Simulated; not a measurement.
## Structure relaxation of Sc3Nb

Theory: DFT PBE, scalar-relativistic, plane waves, PAW. Cutoff 420 eV, Γ-centred k mesh, Gaussian smearing, no spin polarisation in the final step.

A relaxed cell is given with its space group left out.

```
CELL_PARAMETERS angstrom
5.07313 0.00000 0.00000
-2.53657 4.39346 0.00000
0.00000 0.00000 5.06240
ATOMIC_POSITIONS crystal
Sc 0.00000 0.00000 0.50000
Sc 0.33333 0.66667 0.00000
Sc 0.66667 0.33333 0.00000
Nb 0.00000 0.00000 0.00000
```

Energies over the elements count from the elements' standard structures at the same level, with no empirical corrections.

Q: What space group does it have?

A: P6/mmm (No. 191). Conventional cell: a = 5.073 Å, c = 5.062 Å. Sc on Wyckoff site b (1 atom of the primitive cell) is coordinated by 2 Nb at 2.53 Å; around Sc on Wyckoff site c (2 atoms of the primitive cell) lie 3 Nb at 2.93 Å and 3 Sc at 2.93 Å; Nb is coordinated by 2 Sc at 2.53 Å and 6 Sc at 2.93 Å.

Q: How far does it lie from the elements in energy?

A: 0.71 eV/atom.

Q: Is it a metal?

A: Yes, bands cross the Fermi level on the 12×12×10 mesh.

The final run used a 12×12×10 mesh on its 4-atom cell and 0.10 eV smearing. The k mesh leaves about 4 meV/atom of noise in metals. The cell came from a trial start, so Sc3Nb may not exist in this structure.

Cost: 3 runs of about 1.5 core-minutes in all, on Arm Neoverse V2 (shared hosts).